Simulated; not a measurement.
C3H9N, triplet, at the geometry of the source list (a higher spin typed on purpose: for a closed-shell molecule this is an excited state); the program with MP2/cc-pVTZ.

Input for the program:
Input:
```yaml
crystal:
  periodic: [false, false, false]
  atoms:
    - {symbol: C, position_ang: [-0.35760000, 1.30020000, 0.29480000]}
    - {symbol: N, position_ang: [-0.13680000, -0.12320000, 0.43870000]}
    - {symbol: C, position_ang: [1.26680000, -0.45270000, 0.30920000]}
    - {symbol: C, position_ang: [-0.94200000, -0.87700000, -0.49870000]}
    - {symbol: H, position_ang: [-0.06670000, 1.67800000, -0.69890000]}
    - {symbol: H, position_ang: [0.22140000, 1.82880000, 1.05040000]}
    - {symbol: H, position_ang: [-1.41340000, 1.51470000, 0.45250000]}
    - {symbol: H, position_ang: [1.67370000, -0.20010000, -0.68350000]}
    - {symbol: H, position_ang: [1.39910000, -1.52030000, 0.47740000]}
    - {symbol: H, position_ang: [1.83160000, 0.09110000, 1.06470000]}
    - {symbol: H, position_ang: [-0.69290000, -0.65480000, -1.54910000]}
    - {symbol: H, position_ang: [-0.79050000, -1.94100000, -0.32350000]}
    - {symbol: H, position_ang: [-1.99270000, -0.64360000, -0.33410000]}
basis:
  gaussian:
    orbitals: cc-pVTZ
magnetization: {spin_polarized: true, initial_magnetization: 2}
correlation: {method: mp2}
```

What the program printed (banner, timings and long lists left out):

```
Functional definition: HF
1387 factors; integrals over basis functions are off by at most 1.0e-3 eV
mean field evaluation 1: about -4706.9299 eV, gradient 2.2e1 eV
mean field evaluation 2: about -4706.9400 eV, gradient 2.2e1 eV
mean field evaluation 4: about -4710.5199 eV, gradient 3.7e0 eV
mean field evaluation 8: about -4710.7191 eV, gradient 3.0e-1 eV
mean field evaluation 16: about -4710.5877 eV, gradient 1.9e0 eV
mean field -4710.72471404 eV, -173.1159401970 hartree, gradient 3.1e-6 eV, S^2 2.014900; 2 other end points of the search recorded, 0 dependent functions left out
4 core orbitals not correlated
reference -4710.72471404 eV, -173.1159401970 hartree; 14, 12 occupied and 228, 230 virtual orbitals, 1387 factors
second order -19.87580079 eV of doubles, -0.00000000 eV of singles
Total energy: -4730.60051482 eV, -173.8463624035 hartree
```
